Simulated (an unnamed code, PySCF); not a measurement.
B3LYP/6-311+G** against CCSD(T) for formic acid. Each level is taken at its own relaxed geometries (PySCF for B3LYP/6-311+G**; the unnamed code for the rest; where no basis is named, def2-TZVP; correlated levels with the program's default frozen cores; DFT functionals carry a dispersion term only where D3 is named; B3LYP without a tag has the VWN-RPA local term).

The structure compared is the lowest at CCSD(T) among those that both levels reach and that pass the checks made (modes over 15 cm⁻¹, clear bonding, no singlet with degenerate open orbitals and, where defined, T1 under 0.022 for singlets or 0.03 for open shells and <S²> within 0.1 of the pure value). Its geometry at CCSD(T):

```xyz
5

O      0.7850    -0.5874    -0.0387
C     -0.4196     0.0108     0.0235
O     -0.6006     1.1992     0.0227
H      1.4451     0.1261    -0.0825
H     -1.2099    -0.7487     0.0751
```
Charge 0, spin multiplicity 1.

```json
[
 {"quantity": "triplet above singlet (kcal/mol)", "B3LYP/6-311+G**": "96.9", "B3LYP/6-31G*": "97.4", "LDA/6-31G*": "106.0", "r2SCANh": "93.6", "CAM-B3LYP": "98.0", "MP2": "111.9", "CCSD(T)": "102.2", "B3LYP/6-311+G** − CCSD(T)": "-5.2"},
 {"quantity": "mean C–H bond of the singlet (Å)", "B3LYP/6-311+G**": "1.098", "B3LYP/6-31G*": "1.100", "LDA/6-31G*": "1.113", "r2SCANh": "1.097", "CAM-B3LYP": "1.096", "MP2": "1.095", "CCSD(T)": "1.097", "B3LYP/6-311+G** − CCSD(T)": "0.000"},
 {"quantity": "shortest O–C bond of the singlet (Å)", "B3LYP/6-311+G**": "1.199", "B3LYP/6-31G*": "1.205", "LDA/6-31G*": "1.207", "r2SCANh": "1.195", "CAM-B3LYP": "1.192", "MP2": "1.203", "CCSD(T)": "1.202", "B3LYP/6-311+G** − CCSD(T)": "-0.003"},
 {"quantity": "longest O–C bond of the singlet (Å)", "B3LYP/6-311+G**": "1.346", "B3LYP/6-31G*": "1.347", "LDA/6-31G*": "1.337", "r2SCANh": "1.339", "CAM-B3LYP": "1.336", "MP2": "1.345", "CCSD(T)": "1.346", "B3LYP/6-311+G** − CCSD(T)": "0.000"},
 {"quantity": "mean O–H bond of the singlet (Å)", "B3LYP/6-311+G**": "0.971", "B3LYP/6-31G*": "0.977", "LDA/6-31G*": "0.990", "r2SCANh": "0.969", "CAM-B3LYP": "0.970", "MP2": "0.974", "CCSD(T)": "0.973", "B3LYP/6-311+G** − CCSD(T)": "-0.002"},
 {"quantity": "highest mode of the singlet (cm⁻¹)", "B3LYP/6-311+G**": "3737", "B3LYP/6-31G*": "3665", "LDA/6-31G*": "3532", "r2SCANh": "3744", "CAM-B3LYP": "3747", "MP2": "3725", "CCSD(T)": "3723", "B3LYP/6-311+G** − CCSD(T)": "+13"},
 {"quantity": "harmonic zero-point energy of the singlet (kcal/mol)", "B3LYP/6-311+G**": "21.14", "B3LYP/6-31G*": "21.28", "LDA/6-31G*": "20.70", "r2SCANh": "21.32", "CAM-B3LYP": "21.37", "MP2": "21.28", "CCSD(T)": "21.22", "B3LYP/6-311+G** − CCSD(T)": "-0.08"}
]
```

Energy differences are electronic, without zero-point terms. Open shells are unrestricted. Singlets are restricted at B3LYP/6-311+G**, MP2, CCSD(T). Singlets are unrestricted at B3LYP/6-31G*, LDA/6-31G*, r2SCANh, CAM-B3LYP. CCSD(T) started from a stationary point reached with r2SCANh/def2-TZVP; MP2 started from a stationary point reached with r2SCANh/def2-TZVP. Only some starts were tried; other isomers or loose complexes may lie lower. Multiplicity 5 is left out (unconverged or unlike at the two levels, or too high above the lowest end found). Modes are matched by rank, not by symmetry. The multiplicity alone is fixed; the levels may sit in different spatial states. 

CCSD(T) is a level with limits of its own, so these are differences from it and not errors. Differences are taken before rounding.
Like structures have the same bonds, angles within 12° and torsions within 30°; open shells and d-metal species must also agree within 0.045 Å and 12 % in the top mode, and such a diatomic may not be both longer by over 0.015 Å and stiffer by over 3 % at one level, to screen out the grossest mismatches of electronic state.
Bonds are judged by distance (1.2 times the sum of covalent radii, 1.32 for bridging hydrogen, 1.5 where pieces are held stiffly; atoms across a flat four-ring of two O, N, S or halogen bridges, and doubly bridged s-block atoms, are not joined).
